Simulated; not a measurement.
Input file:

```yaml
crystal:
  periodic: [false, false, false]
  atoms:
    - {symbol: C, position_ang: [0.000000, 0.000000, 1.069273]}
    - {symbol: P, position_ang: [0.000000, 0.000000, -0.479383]}
    - {symbol: Ge, position_ang: [0.000000, 0.000000, -2.729648]}
    - {symbol: H, position_ang: [0.000000, 0.000000, 2.139758]}
basis:
  gaussian: {orbitals: cc-pVDZ}
total_charge: 1
magnetization: {spin_polarized: true, initial_magnetization: 3}
correlation: {method: bccd_t, electrons: outside_noble_gas}
output: {forces: true}
```

```sh
$ dft run in.yaml --threads 1 --pin off --events-out ev --progress --plain --max-ram 2393MiB
```

Output:

```
698 factors; integrals over basis functions are off by at most 1.2e-3 eV
mean field evaluation 1: about -66764.3809 eV, gradient 3.8e1 eV
mean field evaluation 2: about -66764.3875 eV, gradient 3.8e1 eV
mean field evaluation 4: about -66776.0443 eV, gradient 7.9e0 eV
mean field evaluation 8: about -66778.3610 eV, gradient 1.5e0 eV
mean field evaluation 16: about -66778.6361 eV, gradient 2.6e-6 eV
mean field evaluation 32: about -66779.2669 eV, gradient 7.3e-4 eV
mean field evaluation 64: about -66778.6361 eV, gradient 2.6e-2 eV
mean field evaluation 96: about -66779.2635 eV, gradient 6.5e-1 eV
mean field evaluation 128: about -66777.9433 eV, gradient 3.9e0 eV
mean field evaluation 160: about -66779.0344 eV, gradient 1.0e0 eV
...
cycle   9  -7.69879833 eV  change    8.6e-5 eV  update   1.4e-4
cycle  10  -7.69875135 eV  change    4.7e-5 eV  update   8.5e-5
cycle  11  -7.69873048 eV  change    2.1e-5 eV  update   5.2e-5
cycle  12  -7.69870713 eV  change    2.3e-5 eV  update   2.7e-5
cycle  13  -7.69871176 eV  change   -4.6e-6 eV  update   1.2e-5
cycle  14  -7.69871671 eV  change   -5.0e-6 eV  update   5.1e-6
cycle  15  -7.69871922 eV  change   -2.5e-6 eV  update   2.5e-6
cycle  16  -7.69872001 eV  change   -7.9e-7 eV  update   1.3e-6
cycle  17  -7.69872013 eV  change   -1.2e-7 eV  update   6.2e-7
cycle  18  -7.69872023 eV  change   -9.8e-8 eV  update   2.6e-7
perturbative correction -0.40548347 eV, -0.0149012426 hartree
the calculation of the forces begins
Total energy: -66787.37109576 eV, -2454.3906176631 hartree
Atom 0 at     0.000000     0.000000     1.069273 Å, force     0.000000    -0.000000     5.140471 eV/Å
Atom 1 at     0.000000     0.000000    -0.479383 Å, force    -0.000000     0.000000    -4.756131 eV/Å
Atom 2 at     0.000000     0.000000    -2.729648 Å, force     0.000000     0.000000    -1.197164 eV/Å
Atom 3 at     0.000000     0.000000     2.139758 Å, force     0.000000     0.000000     0.812824 eV/Å
Dipole moment:    -0.000000    -0.000000     0.604393 e Å
```

Forces (eV/Å):
```
C    0.000  0.000  5.140
P    0.000  0.000 -4.756
Ge   0.000  0.000 -1.197
H    0.000  0.000  0.813
```

Ran on 1 thread of Arm Neoverse V2, shared host: 34 s wall, 0.3 GiB peak host memory.
